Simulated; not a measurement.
Input: A basis named .json is the Basis Set Exchange file of that set.

Input:
```yaml
crystal:
  periodic: [false, false, false]
  atoms:
    - {symbol: C, position_ang: [-0.01250278, -0.16829834, 1.14391076]}
    - {symbol: N, position_ang: [0.06210633, 0.65089648, 0.00291556]}
    - {symbol: C, position_ang: [-0.01858037, -0.15746407, -1.14536995]}
    - {symbol: H, position_ang: [0.80260144, -0.95701479, 1.22954715]}
    - {symbol: H, position_ang: [0.04682900, 0.42338074, 2.07234418]}
    - {symbol: H, position_ang: [-0.96149308, -0.78871542, 1.23502697]}
    - {symbol: H, position_ang: [0.79603786, -0.94531417, -1.24279419]}
    - {symbol: H, position_ang: [0.03583597, 0.44297756, -2.06846351]}
    - {symbol: H, position_ang: [-0.96805666, -0.77701480, -1.23731438]}
basis:
  gaussian:
    orbitals: cc-pVTZ
    fitting: {mean_field: def2-universal-jkfit, correlation: cc-pVTZ-RIFIT.json}
total_charge: -1
magnetization: {spin_polarized: false}
correlation: {method: mp2, electrons: outside_noble_gas}
```

Q: Which total energy does the run end on?

A: -134.21440 Eh (RI-MP2/cc-pVTZ). The basis has 174 functions.
